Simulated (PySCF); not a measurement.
Does the structure fit the spectrum?

A compound C$_{3}$H$_{6}$O$_{3}$ gives the data below (simulated from a calculation) and was assigned the structure `COC(=O)OC`.

13C{1H} NMR (computed): δ 94.1 (CH2, 3C).

1H NMR (500 MHz, computed): δ 4.88 (s, 6H).

- geometry from PBE0-D3(BJ)/def2-SVP
- shieldings: GIAO PBE0/pcSseg-1
- spin–spin couplings from B3LYP/pcJ-1 (without the spin–dipole term)
- run in PySCF 2.14.0 with density-fitted response routines
- rapidly exchanging positions averaged, single conformer, relativity neglected, no solvent model

Shifts are taken against calculated references (same method and geometry level): 1H (31.27 ppm), 13C (184.41 ppm) vs TMS.

(1) Compare with the shifts computed for the proposed structure, pairing carbons in order of shift.

(2) Which isomer fits?

Results:

(1) Structure with atom numbers: `[CH3:1][O:2][C:3](=[O:4])[O:5][CH3:6]`. Each H is labelled by its parent atom.

| atom | computed for proposal | given list | difference |
| --- | --- | --- | --- |
| C3 | 162.0 | 94.1 | +67.9 |
| C1 | 54.2 | 94.1 | -39.9 |
| C6 | 54.2 | 94.1 | -39.9 |

The rms difference is 51.0 ppm and the largest +67.9 ppm at C3 (carbonate carbon). The proposal also would give 2 carbon signals, not 1. The carbon types in order of shift don't match either: C, CH3, CH3 for the proposal against CH2, CH2, CH2 in the data. The proposal doesn't fit.

(2) 1,3,5-Trioxane (C1OCOCO1).

- Carbon types of the structure: 3 × CH2, which accounts for all hydrogens.
- δC 94.1: sp3 carbon bearing two oxygens; 2 electronegative neighbours deshield it.
- δH 4.88: hydrogen on an sp3 carbon bearing two oxygens; its carbon carries O, which withdraws density.

Other isomers checked: COCC(=O)O (rms 53.1 ppm).

The shifts were computed for this structure.

Shifts are as computed. Against solution values, carbons near 30 ppm lie about +2 ppm off and those near 130 ppm about +5 ppm. Of 1211 compounds with measured shifts, 218 miss one by over three times the rms of a fit or turn the order of signals round; such compounds aren't used in these exercises.

Wall time of the runs with 12 atoms in the input: PBE0/pcSseg-1 NMR shielding (3 runs), 9.4 to 18 s each; B3LYP/pcJ-1 indirect spin-spin coupling, 21 s. They ran on one thread of Intel Xeon Platinum 8488C (where recorded). The times give a sense of scale, and aren't a controlled comparison. Some hosts were shared, so the times are rough.
